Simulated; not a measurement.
Input (CCSD(T)/6-31G):

Input:
```yaml
crystal:
  periodic: [false, false, false]
  atoms:
    - {symbol: C, position_ang: [-0.00903452, -0.16590223, -1.17724503]}
    - {symbol: C, position_ang: [0.00142313, 0.02613312, 0.18544107]}
    - {symbol: N, position_ang: [0.01028281, 0.18882474, 1.33990349]}
    - {symbol: H, position_ang: [0.92041918, -0.21588433, -1.72503587]}
    - {symbol: H, position_ang: [-0.94673049, -0.26727414, -1.70346476]}
basis:
  gaussian:
    orbitals: 6-31G
magnetization: {spin_polarized: true, initial_magnetization: 1}
correlation: {method: ccsd_t, electrons: outside_noble_gas}
```

Output:

```
Functional definition: HF
integrals: 0.01 GiB planned
450 factors; integrals over basis functions are off by at most 2.6e-4 eV
mean field: 0.07 GiB planned
mean field evaluation 1: about -3568.4864 eV, gradient 2.1e1 eV
mean field evaluation 2: about -3568.5886 eV, gradient 2.1e1 eV
mean field evaluation 4: about -3571.2437 eV, gradient 3.0e0 eV
mean field evaluation 8: about -3571.4785 eV, gradient 5.1e-1 eV
mean field evaluation 16: about -3571.5111 eV, gradient 2.5e-6 eV
mean field evaluation 32: about -3571.5111 eV, gradient 2.3e-6 eV
mean field -3571.51109853 eV, -131.2506120139 hartree, gradient 2.3e-6 eV, S^2 0.983598; 0 other end points of the search recorded, 0 dependent functions left out
3 core orbitals not correlated
reference -3571.51109853 eV, -131.2506120139 hartree; 8, 7 occupied and 20, 21 virtual orbitals, 450 factors
second order -6.66902153 eV of doubles, -0.00000000 eV of singles
coupled cluster: 0.07 GiB planned
cycle   1  -6.88389859 eV  change   -2.1e-1 eV  update   1.0e-1
cycle   2  -7.34157649 eV  change   -4.6e-1 eV  update   5.0e-2
cycle   3  -7.57438769 eV  change   -2.3e-1 eV  update   3.2e-2
cycle   4  -7.59536361 eV  change   -2.1e-2 eV  update   1.1e-2
cycle   5  -7.59499507 eV  change    3.7e-4 eV  update   3.0e-3
cycle   6  -7.59510753 eV  change   -1.1e-4 eV  update   1.4e-3
cycle   7  -7.59525371 eV  change   -1.5e-4 eV  update   5.9e-4
cycle   8  -7.59528729 eV  change   -3.4e-5 eV  update   2.7e-4
cycle   9  -7.59535195 eV  change   -6.5e-5 eV  update   1.2e-4
cycle  10  -7.59537762 eV  change   -2.6e-5 eV  update   4.8e-5
cycle  11  -7.59538102 eV  change   -3.4e-6 eV  update   2.3e-5
cycle  12  -7.59538225 eV  change   -1.2e-6 eV  update   1.2e-5
coupled cluster: 0.07 GiB planned
perturbative correction -0.22637263 eV, -0.0083190409 hartree
Total energy: -3579.33285342 eV, -131.5380562041 hartree
```

It need not be the lowest isomer of its formula.

The determinant is spin-contaminated: <S^2> is 0.98 against 0.75 for a pure state.
